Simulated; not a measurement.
```xyz
16

C     2.265    0.186   -0.090
C     0.791    0.550   -0.068
C    -0.093   -0.607   -0.524
N    -1.520   -0.364   -0.567
C    -2.135   -0.109    0.716
H     2.585   -0.107   -1.094
H     2.472   -0.656    0.577
H     2.893    1.021    0.227
H     0.611    1.413   -0.720
H     0.506    0.862    0.942
H     0.077   -1.469    0.132
H     0.225   -0.921   -1.525
H    -1.725    0.390   -1.211
H    -1.758    0.776    1.252
H    -3.213    0.012    0.586
H    -1.980   -0.976    1.366
```

Charge 0, multiplicity 1.

Task: List the r2SCAN/def2-TZVPP orbital energies in eV. (Estimate.)

Result: the program gave: Occupied: -384.78, -273.42, -273.31, -272.80, -272.70, -23.58, -20.15, -17.90, -16.37, -15.04, -12.58, -11.56, -11.19, -10.72, -9.90, -9.41, -9.05, -8.83, -8.52, -8.04, -5.06. Lowest empty: 1.16, 1.66, 2.02, 2.30, 2.98, 3.25, 3.33, 3.61.
